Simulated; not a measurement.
HBeP, singlet: breathe scan

Starting geometry (PBE0/def2-TZVP stationary point for this spin, not checked as a minimum):

```json
{"atom": "P", "x (Å)": "0.0000", "y (Å)": "0.0000", "z (Å)": "-1.8068"}
{"atom": "Be", "x (Å)": "0.0000", "y (Å)": "0.0000", "z (Å)": "0.2345"}
{"atom": "H", "x (Å)": "0.0000", "y (Å)": "0.0000", "z (Å)": "1.5722"}
```

From there all distances are scaled together; atoms are numbered as listed. Energies are in eV, counted from the starting geometry at the same level.

Basis 6-31G. Only valence electrons are correlated (noble-gas cores frozen). Prefix R: restricted or restricted open-shell reference. Active spaces: valence = (8e, 9o) chosen from the atoms' valence shells.

The determinant fills πx and πy unequally, so it is a mixture of Σ and Δ, which weighs on every level built on one determinant. Runs in a small pair space aren't shown, since their orbitals change along the scan. A value is left out where its run failed or describes another state than the reference as far as symmetry and spin tell, or, spin-broken singlets apart, can't be checked.

Full CI is exact within this basis and frozen core; it isn't the basis-set limit.

| scale of all distances | full CI | unpaired electrons (full CI) | error CISD | error BCCD(T) | error CISDTQ | error RCCSDT(Q) | error CASSCF (valence space) | error MRCISD+Q (valence space) |
| --- | --- | --- | --- | --- | --- | --- | --- | --- |
| 0.896 | 0.726 | 2.01 | -0.025 | -0.003 | -0.004 | 0.000* | 0.028 | -0.001 |
| 1.000 | 0.000 | 2.02 | 0.000 | 0.000 | 0.000 | 0.000* | 0.000 | 0.000 |
| 1.119 | 0.246 | 2.03 | 0.036 | 0.003 | 0.008 | 0.001* | -0.029 | 0.003 |
| 1.286 | 1.318 | 2.08 | 0.106 | 0.005 | 0.027 | 0.003* | -0.046 | 0.012 |
| 1.473 | 2.657 | 2.26 | 0.233 | 0.007 | 0.065 | 0.005* | -0.013 | 0.004 |
| 1.744 | 4.014 | 3.31 | 0.612 | -0.033* | 0.164 | -0.002* | -0.043 | -0.001 |
| 1.967 | 4.397 | 4.06 | 1.025 | -0.170* | 0.208 | 0.054* | -0.090 | -0.003 |
| 2.431 | 4.463 | 4.18 | – | – | 0.135 | – | -0.128 | -0.007 |

An asterisk marks runs whose energy the program itself flagged as in doubt.

Unpaired electrons are Σ n²(2−n)² over natural occupations. Errors are those of relative energies. In total energy the starting point itself misses full CI by: CISD 0.324, BCCD(T) 0.116, CISDTQ 0.027, RCCSDT(Q) -0.004, CASSCF (valence space) 0.663, MRCISD+Q (valence space) 0.002 eV.

Spread of the error over the points with a reference, to 2.431 (largest less smallest): MRCISD+Q (valence space) 0.018, RCCSDT(Q) 0.056 (7 of 8 points), CASSCF (valence space) 0.156, BCCD(T) 0.177 (7 of 8 points), CISDTQ 0.213, CISD 1.050 (7 of 8 points) eV.

Going outwards, the relative energy of CISD first misses by more than 0.043 eV (1 kcal/mol) at 1.286.

Going outwards, the relative energy of CISDTQ first misses by more than 0.043 eV (1 kcal/mol) at 1.473.

MRCISD+Q (valence space) stays parallel to the reference within 0.018 eV over the points shown. CISDTQ is cut at a fixed excitation level from one determinant, and lies 0.135 eV too high at 2.431.

Run times: 200 timed runs behind this (inputs of 3 atoms) needed 0.21 s to 1.9 min of wall time each (median 2.8 s), on one thread of Arm Neoverse V1. Among them: BCCD(T)/6-31G (8 runs), 0.36 to 1.7 s each; PBE0/6-31G (15 runs), 0.45 to 4.3 s each; CCSD(T)/6-31G (16 runs), 0.36 to 14 s each; CCSDT(Q)/6-31G (16 runs), 0.87 to 24 s each; PBE/6-31G (8 runs), 2.7 to 13 s each; CCSDTQ/6-31G (16 runs), 6.5 s to 1.9 min each. Launch command: `dft run in.yaml --threads 1 --pin off --events-out ev --progress --plain --max-ram 2393MiB`. This isn't a like-for-like benchmark. The hosts were shared with other jobs. The program was a development build.
